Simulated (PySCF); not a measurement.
Gas-phase reaction: 2 CH₃SiF₃ + 2 SiH₄ + C₂H₂ (acetylene) → 4 CH₃SiH + 3 F₂

Method: PySCF energies plus ideal-gas RRHO corrections (1 bar). † marks an energy on the PBE0/def2-TZVP geometry and frequencies; other levels use their own. CCSD(T) freezes the core. 6-31G* has spherical d functions here. All species are closed-shell singlets. CH₃SiH: computed as isolated molecules; such fragments, hydroxides, amides, oligomers or adducts are transient or little studied in the gas. CCSD(T) isn't extrapolated to the basis-set limit; its ΔH°(298 K) is 2898.5 kJ in def2-SVP and 3062.2 kJ in def2-TZVPP. The harmonic model lacks anharmonicity and excited electronic states, which grow with temperature; levels with a mode under 35 cm⁻¹ are left out. Internal rotation in CH₃SiF₃, CH₃SiH is treated as a harmonic vibration of one conformer, which makes the entropy rough.

```
level                ΔE electronic, kJ  ΔH°(298 K), kJ  ΔS°(298 K), J/K  ΔG°(1800 K), kJ
-------------------  -----------------  --------------  ---------------  ---------------
BLYP/def2-TZVP†                   2903            2894              411             2179
CCSD(T)/def2-SVP†                 2908            2899              411             2184
CCSD(T)/def2-TZVPP†               3072            3062              411             2347
HF/6-31G*                         3150            3141              403             2439
PBE0/def2-SVP†                    2903            2894              411             2179
ωB97M-V/def2-TZVP†                3054            3044              411             2329
```
ΔH° is lowest at PBE0/def2-SVP† and highest at HF/6-31G*. No reference value is set beside these.
